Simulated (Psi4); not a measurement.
# [SiH3]− (SMILES [SiH3-]) at TPSS/cc-pV5Z (density fitting, sweep point 4)

Aim: the vertical electron affinity of [SiH3]− at TPSS/cc-pV5Z (density fitting, sweep point 4), from 2 runs. 

The calculation is run with Psi4 1.11.

## Step 1: Starting point

[SiH3]− has 4 atoms, charge -1, and is taken as a singlet. SMILES: `[SiH3-]`. Geometry: relaxed at PBE0-D4/def2-TZVPD.

Bond lengths: Si1–H2 1.546 Å, Si1–H3 1.546 Å, Si1–H4 1.546 Å. Angles: H2–Si1–H3 94.1°, H2–Si1–H4 94.1°, H3–Si1–H4 94.1°.

## Step 2: The energy at TPSS/cc-pV5Z (density fitting, sweep point 4)

The input, job.inp:

```
memory 1.6 GB

molecule m {
  -1 1
  Si     0.539700    -0.050700    -0.300900
  H      0.426600     0.622300     1.085900
  H     -0.298500    -1.283700     0.106800
  H     -0.667800     0.712200    -0.891800
  units angstrom
  symmetry c1
}

set globals {
  basis                cc-pV5Z
  puream               true
  scf_type             df
  dft_radial_points    99
  dft_spherical_points 590
}

result, w = energy('tpss', return_wfn=True)
```

Command:

```bash
$ psi4 job.inp job.out -n 1
```

job.out, shortened:

```text
[...]
  Running in c1 symmetry.
[...]
  Nuclear repulsion =   15.080983681715599
[...]
  Multiplicity = 1
[...]
  Nalpha       = 9
  Nbeta        = 9
[...]
    Number of basis functions: 260
[...]
   @DF-RKS iter   1:  -291.15999905920040   -2.71891e-01   1.97187e-03 DIIS/ADIIS
[...]
   @DF-RKS iter   7:  -291.32241948683372   -7.03753e-07   3.28117e-07 DIIS
[...]
    Orbital Energies [Eh]
    ---------------------
    Doubly Occupied:
       1A    -65.406270     2A     -4.850190     3A     -3.224995
       4A     -3.224995     5A     -3.221694     6A     -0.237954
       7A     -0.067142     8A     -0.067130     9A      0.037736
[...]
  @DF-RKS Final Energy:  -291.32241948683372
   => Energetics <=
    Nuclear Repulsion Energy =             15.0809836817155993
    One-Electron Energy =                -437.1672110872929125
    Two-Electron Energy =                 152.9441219751830658
    DFT Exchange-Correlation Energy =     -22.1803140564394852
    Empirical Dispersion Energy =           0.0000000000000000
    VV10 Nonlocal Energy =                  0.0000000000000000
    Total Energy =                       -291.3224194868337236
[...]
 Multipole Moments:
 ------------------------------------------------------------------------------------
     Multipole            Electronic (a.u.)      Nuclear  (a.u.)        Total (a.u.)
 ------------------------------------------------------------------------------------
 L = 1.  Multiply by 2.5417464519 to convert [e a0] to [Debye]
 Dipole X            :          1.7960540           -1.8248965           -0.0288426
 Dipole Y            :         -0.1688154            0.1715173            0.0027019
 Dipole Z            :         -1.0012164            1.0174382            0.0162217
 Magnitude           :                                                    0.0332015
[...]
```

Run time: 46 s. Hardware: 1 thread of AMD EPYC 9R14 (Zen 4), shared host; peak memory 1.6 GiB.

## Step 3: Doublet [SiH3]2− at the same level

The input, job.in:

```
memory 1600 MB

molecule {
  -2 2
  Si     0.539700    -0.050700    -0.300900
  H      0.426600     0.622300     1.085900
  H     -0.298500    -1.283700     0.106800
  H     -0.667800     0.712200    -0.891800
  units angstrom
  symmetry c1
}

set {
  basis                cc-pV5Z
  reference            uks
  puream               true
  scf_type             df
  dft_radial_points    99
  dft_spherical_points 590
  maxiter              150
}

energy('tpss')
```

Command:

```bash
$ psi4 -i job.in -o job.out -n 1
```

job.out, shortened:

```text
[...]
  Running in c1 symmetry.
[...]
  Nuclear repulsion =   15.080983681715599
[...]
  Multiplicity = 2
[...]
  Nalpha       = 10
  Nbeta        = 9
[...]
    Number of basis functions: 260
[...]
   @DF-UKS iter   1:  -290.66900754949637    2.19101e-01   2.55395e-03 DIIS/ADIIS
[...]
   @DF-UKS iter   9:  -291.08525831158886   -6.87973e-07   5.56625e-07 DIIS
[...]
   @S^2 Observed:                7.521254130E-01
[...]
    Orbital Energies [Eh]
    ---------------------
    Alpha Occupied:
       1A    -65.244561     2A     -4.689490     3A     -3.064185
       4A     -3.064135     5A     -3.061334     6A     -0.080900
       7A      0.089273     8A      0.089283     9A      0.188993
      10A      0.286526
    Alpha Virtual:
      11A      0.319878    12A      0.321738    13A      0.361734
      14A      0.362470    15A      0.374363    16A      0.486040
      17A      0.486896    18A      0.487103    19A      0.500543
      20A      0.501241    21A      0.528991    22A      0.587682
      23A      0.645087    24A      0.645159    25A      0.778697
[...]
  @DF-UKS Final Energy:  -291.08525831158886
   => Energetics <=
    Nuclear Repulsion Energy =             15.0809836817155993
    One-Electron Energy =                -439.7842429887452909
    Two-Electron Energy =                 155.8943026950149147
    DFT Exchange-Correlation Energy =     -22.2763016995740806
    Empirical Dispersion Energy =           0.0000000000000000
    VV10 Nonlocal Energy =                  0.0000000000000000
    Total Energy =                       -291.0852583115888592
[...]
 Multipole Moments:
 ------------------------------------------------------------------------------------
     Multipole            Electronic (a.u.)      Nuclear  (a.u.)        Total (a.u.)
 ------------------------------------------------------------------------------------
 L = 1.  Multiply by 2.5417464519 to convert [e a0] to [Debye]
 Dipole X            :          1.4901833           -1.8248965           -0.3347132
 Dipole Y            :         -0.1372241            0.1715173            0.0342931
 Dipole Z            :         -0.9704220            1.0174382            0.0470162
 Magnitude           :                                                    0.3397345
[...]
```

Run time: 100 s. Hardware: 1 thread of AMD EPYC 9R14 (Zen 4), shared host; peak memory 1.6 GiB.

## Step 4: Outcome

At TPSS/cc-pV5Z (density fitting, sweep point 4):

```
                                                              quantity          value
                                         singlet [SiH3]−: total energy  -291.32242 Eh
                                          singlet [SiH3]−: HOMO energy        1.03 eV
                                          singlet [SiH3]−: LUMO energy        5.07 eV
singlet [SiH3]−: HOMO–LUMO gap (to an unbound level, set by the basis)        4.04 eV
                                        doublet [SiH3]2−: total energy  -291.08526 Eh
                  doublet [SiH3]2−: HOMO energy (highest over α and β)        7.80 eV
                   doublet [SiH3]2−: LUMO energy (lowest over α and β)        8.36 eV
                                                doublet [SiH3]2−: ⟨S²⟩          0.752
                   vertical electron affinity (to the doublet dianion)      -6.453 eV
```

**Reading.** The dianion lies 6.45 eV (149 kcal/mol) above the anion: the electron isn't bound at this level, and such a value depends on the basis. Without diffuse functions anions come out too high. The HOMO (singlet [SiH3]−) lies at positive energy, 1.03 eV, as semi-local functionals often give for anions; only total energies tell whether the electron is bound. 
